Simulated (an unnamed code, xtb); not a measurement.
**Isomers of C5H4S in order of energy**

4 gas-phase structures of C5H4S, from a drawn sample of its isomers (lower ones may exist). Each was relaxed with GFN2-xTB:

A. `CC#CC=C=S`, a singlet
B. `S=C1C=CC=C1`, a singlet
C. `C=C1C=CC1=S`, a singlet
D. `S=C=C1C=CC1`, a singlet

**Question.** Make a reasoned guess at their ranking by r2SCAN-D4/def2-SVP single-point energy.

**Answer.** Calculated order at r2SCAN-D4/def2-SVP: B (0.000), C (0.970), D (1.249), A (1.361) eV.

Energies above the lowest of each column, in eV; the last columns are at PBE0-D3(BJ)/def2-SVP geometries and were run for some of them only (a dash: not run or not comparable):

```tsv
structure	GFN2-xTB	HF/STO-3G	r2SCAN-D4/def2-SVP	PBE0-D3(BJ)/def2-SVP	CCSD(T)/def2-SVP + ΔMP2/def2-TZVPP
B	0.000	0.000	0.000	0.000	0.000
C	1.063	1.398	0.970	0.977	1.031
D	1.023	1.428	1.249	–	–
A	1.184	1.498	1.361	–	–
```

Every level run on B puts it lowest or level with the lowest. Frequencies (PBE0-D3(BJ)/def2-SVP) were run for B, C alone. ΔMP2 is the change of the MP2 energy from the smaller to the larger basis.

Over these structures GFN2-xTB departs from r2SCAN-D4/def2-SVP by 0.124 eV on average once a common shift is removed. The r2SCAN-D4/def2-SVP energy: about 2.2 s on a shared host. (unnamed code, xtb 6.7.1.)
